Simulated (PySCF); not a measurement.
Lewis adducts of B(CH3)3. Isolated molecules, 0 K electronic values unless said otherwise. One relaxed conformer stands for each flexible species; it need not be the lowest. Strings in code marks are SMILES.

The four lowest singlet excitations (Tamm–Dancoff). Computed with PySCF 2.14.0 with B3LYP-D3(BJ)/def2-TZVP // B3LYP-D3(BJ)/def2-SVP. B3LYP has the VWN-RPA correlation part, as in Gaussian. Excitations are Tamm–Dancoff values on a coarser integration grid. The basis has no diffuse functions, so Rydberg states are missing or too high.

```csv
state,energy (eV),wavelength (nm),oscillator strength
S1,4.81,258,0.005
S2,5.04,246,0.000
S3,5.57,223,0.033
S4,6.52,190,0.021
```

### Question
Identify which member gives these states.
A. [B(CH3)3(pyridine)]
B. `c1ccncc1`
C. `CN(C)C`
D. `COC`

### Answer
B, `c1ccncc1`
